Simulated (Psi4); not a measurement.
# C3H4F2 (SMILES C/C(F)=C\F): wB97X/6-31G(d) (spherical functions)

Aim: the energy change on altering one bond length of C3H4F2 at wB97X/6-31G* (spherical functions), from 2 runs. 

The results are computed with Psi4 1.11.

2 further runs of the same task are left out: 2 set aside as unsound or not needed.

## Step 1: The system as given

C3H4F2 has 9 atoms, charge 0, and is taken as a singlet. SMILES: `C/C(F)=C\F`. The shape is that of a PBE0-D4/def2-TZVP optimisation.

Bond lengths: C1–C2 1.476 Å, C2–F3 1.346 Å, C2–C4 1.323 Å, C4–F5 1.339 Å, C1–H6 1.089 Å, C1–H7 1.093 Å, C1–H8 1.093 Å, C4–H9 1.082 Å. Some angles: C1–C2–F3 114.4°, C1–C2–C4 128.4°, F3–C2–C4 117.1°, C2–C4–F5 120.9°, C2–C1–H6 110.3°, C2–C1–H7 110.4°, C2–C1–H8 110.3°, C2–C4–H9 124.5°, F5–C4–H9 114.6°, H6–C1–H7 109.0°.

## Step 2: Energy and gradient at wB97X/6-31G(d) (spherical functions)

The input, input.dat:

```
memory 2200 mb

molecule geom {
  0 1
  C
  C 1 R2
  F 2 R3 1 A3
  C 2 R4 3 A4 1 D4
  F 4 R5 2 A5 3 D5
  H 1 R6 2 A6 4 D6
  H 1 R7 6 A7 2 D7
  H 1 R8 6 A8 7 D8
  H 4 R9 2 A9 3 D9

  R2 = 1.475545
  R3 = 1.345748
  A3 = 114.44347
  R4 = 1.322829
  A4 = 117.1421
  D4 = -179.99982
  R5 = 1.339409
  A5 = 120.89604
  D5 = -179.99975
  R6 = 1.088903
  A6 = 110.27073
  D6 = 0.06328
  R7 = 1.093322
  A7 = 109.00429
  D7 = 121.28597
  R8 = 1.093431
  A8 = 109.00441
  D8 = 117.43614
  R9 = 1.081599
  A9 = 124.54703
  D9 = 0.00456
  units angstrom
  symmetry c1
  no_reorient
  no_com
}

set {
  basis                6-31G*
  puream               true
  e_convergence        1e-09
  d_convergence        1e-08
  scf_type             pk
  dft_radial_points    99
  dft_spherical_points 590
}

e, wfn = gradient('wb97x', return_wfn=True)
oeprop(wfn, 'QUADRUPOLE', 'MULLIKEN_CHARGES', 'MAYER_INDICES', title='WB97X')
```

On the command line:

```bash
$ psi4 -i input.dat -o output.dat -n 1
```

output.dat:

```text
[...]
  Running in c1 symmetry.
[...]
  Nuclear repulsion =  172.975190495798955
[...]
  Multiplicity = 1
[...]
  Nalpha       = 20
  Nbeta        = 20
[...]
    Number of basis functions: 78
[...]
   @RKS iter   1:  -316.20764746586048   -5.80921e-01   5.30410e-03 DIIS/ADIIS
[...]
   @RKS iter  12:  -316.28874717765189   -1.64846e-12   8.67613e-09 DIIS
[...]
  @RKS Final Energy:  -316.28874717765189
   => Energetics <=
    Nuclear Repulsion Energy =            172.9751904957989552
    One-Electron Energy =                -778.2611770089914671
    Two-Electron Energy =                 316.4532964476203460
    DFT Exchange-Correlation Energy =     -27.4560571120797690
    Empirical Dispersion Energy =           0.0000000000000000
    VV10 Nonlocal Energy =                  0.0000000000000000
    Total Energy =                       -316.2887471776518851
[...]
  -Total Gradient:
     Atom            X                  Y                   Z
    ------   -----------------  -----------------  -----------------
       1       -0.000057898973    -0.000304267558     0.004827770731
       2       -0.000003920702    -0.000536991675    -0.004055354708
       3        0.000003686277     0.005714535871    -0.002072570287
       4       -0.000004971030     0.001997299094    -0.001892139535
       5       -0.000000384425    -0.006603970029     0.002708565926
       6        0.000001289144    -0.001936298279     0.000763460848
       7        0.001129205006     0.000633906839     0.000733142048
       8       -0.001069332379     0.000596982222     0.000704954492
       9        0.000002672351     0.000463893673    -0.001686546668
[...]
 Multipole Moments:
 ------------------------------------------------------------------------------------
     Multipole            Electronic (a.u.)      Nuclear  (a.u.)        Total (a.u.)
 ------------------------------------------------------------------------------------
 L = 1.  Multiply by 2.5417464519 to convert [e a0] to [Debye]
 Dipole X            :         -0.0001979            0.0002016            0.0000037
 Dipole Y            :          0.8586633           -0.9207220           -0.0620587
 Dipole Z            :          4.1969744           -4.4237966           -0.2268222
 Magnitude           :                                                    0.2351586
 L = 2.  Multiply by 1.3450342976 to convert [e a0^2] to [Debye ang]
 Quadrupole XX       :        -26.3281326            5.5748522          -20.7532804
 Quadrupole XY       :          0.0004058           -0.0003258            0.0000800
[...]
```

Run time: 17 s. Hardware: 1 thread of Intel Xeon 6975P-C (Granite Rapids), shared host; peak memory 1.3 GiB.

## Step 3: The distorted shape, same level

The input, calc.dat:

```
memory 2200 mb

molecule {
  0 1
  C
  C 1 1.475545
  F 2 1.345748 1 114.44347
  C 2 1.5213 3 117.14211 1 -179.99981
  F 4 1.339409 2 120.89606 3 -179.99975
  H 1 1.088903 2 110.27073 3 -179.93651
  H 1 1.093322 6 109.00429 2 121.28597
  H 1 1.093431 6 109.00441 7 117.43614
  H 4 1.081599 5 114.55692 2 179.9961
  symmetry c1
}

set {
  basis                6-31G*
  reference            rks
  puream               true
  e_convergence        1e-09
  d_convergence        1e-08
  scf_type             pk
  dft_radial_points    99
  dft_spherical_points 590
}

e_tot, wfn = gradient("wb97x", return_wfn=True)
oeprop(wfn, "WIBERG_LOWDIN_INDICES", "MAYER_INDICES", "DIPOLE")
```

On the command line:

```bash
$ psi4 -n 1 calc.dat calc.out
```

calc.out, shortened:

```text
[...]
  Running in c1 symmetry.
[...]
  Nuclear repulsion =  167.020981953440014
[...]
  Multiplicity = 1
[...]
  Nalpha       = 20
  Nbeta        = 20
[...]
    Number of basis functions: 78
[...]
   @RKS iter   1:  -316.17698698553062   -8.24636e-01   5.28528e-03 ADIIS/DIIS
[...]
   @RKS iter  13:  -316.25581165770859   -7.38964e-13   2.04420e-09 DIIS
[...]
  @RKS Final Energy:  -316.25581165770859
   => Energetics <=
    Nuclear Repulsion Energy =            167.0209819534400140
    One-Electron Energy =                -766.3246937342554475
    Two-Electron Energy =                 310.4071667070942340
    DFT Exchange-Correlation Energy =     -27.3592665839873632
    Empirical Dispersion Energy =           0.0000000000000000
    VV10 Nonlocal Energy =                  0.0000000000000000
    Total Energy =                       -316.2558116577085912
[...]
  -Total Gradient:
     Atom            X                  Y                   Z
    ------   -----------------  -----------------  -----------------
       1       -0.000057331064    -0.003670562946     0.001163950027
       2       -0.000007427049    -0.108024531993    -0.093511045566
       3        0.000004409226    -0.005298955027    -0.002097661473
       4       -0.000002570251     0.110540332211     0.088850412049
       5       -0.000000901906     0.003523279460     0.004030988361
       6        0.000001580701    -0.002399982271     0.000585790410
       7        0.001530332887     0.000837253301     0.000772655250
       8       -0.001469791748     0.000800097070     0.000743387479
       9        0.000002225588     0.003733040577    -0.000557151820
[...]
 Multipole Moments:
 ------------------------------------------------------------------------------------
     Multipole            Electronic (a.u.)      Nuclear  (a.u.)        Total (a.u.)
 ------------------------------------------------------------------------------------
 L = 1.  Multiply by 2.5417464519 to convert [e a0] to [Debye]
 Dipole X            :         -0.0001951            0.0002011            0.0000060
 Dipole Y            :          0.9499439           -1.0404855           -0.0905416
 Dipole Z            :          4.2557900           -4.5187690           -0.2629790
 Magnitude           :                                                    0.2781290
[...]
```

Wall time 18 s (1 thread of Intel Xeon 6975P-C (Granite Rapids), shared host); peak memory 1.3 GiB.

## Step 4: Results

At wB97X/6-31G* (spherical functions):

| quantity | value |
| --- | --- |
| first shape: total energy | -316.28875 Eh |
| first shape: dipole moment | 0.60 D |
| first shape: HOMO energy | -9.13 eV |
| first shape: LUMO energy | 3.41 eV |
| first shape: HOMO–LUMO gap | 12.54 eV |
| first shape: largest force on an atom | 0.367 eV/Å |
| distorted shape: total energy | -316.25581 Eh |
| distorted shape: dipole moment | 0.71 D |
| distorted shape: HOMO energy | -8.38 eV |
| distorted shape: LUMO energy | 2.31 eV |
| distorted shape: HOMO–LUMO gap | 10.69 eV |
| distorted shape: largest force on an atom | 7.347 eV/Å |
| energy change with the C2–C4 bond stretched from 1.323 to 1.521 Å | 0.896 eV |

**Reading.** With the C2–C4 bond stretched from 1.323 to 1.521 Å the energy rises by 0.90 eV (86.5 kJ/mol). The first shape isn't relaxed at this level, so the change isn't measured from a minimum. The largest force (first shape) is 0.37 eV/Å: the shape isn't a stationary point for this species at this level.
